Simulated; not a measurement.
CCl3, charge -1, singlet, geometry from GFN2-xTB (a gas-phase anion, which may not be bound at this level).

The program was given this input:
Input:
```yaml
crystal:
  periodic: [false, false, false]
  atoms:
    - {symbol: C, position_ang: [-0.01109338, -0.01005188, 0.65819826]}
    - {symbol: Cl, position_ang: [0.00076126, 1.66832402, -0.05198398]}
    - {symbol: Cl, position_ang: [1.44532711, -0.83228868, -0.06582593]}
    - {symbol: Cl, position_ang: [-1.44217306, -0.83248762, -0.11449536]}
basis:
  gaussian:
    orbitals: def2-SVP
hamiltonian:
  xc: blyp
total_charge: -1
magnetization: {spin_polarized: true}
```

Task: What is the computed total energy (BLYP/def2-SVP)?

Result: -1418.180679 Ha

Task: What number of basis functions does BLYP/def2-SVP give?

Result: 68

A gas-phase anion may not be bound at this level; its values then depend on the basis.
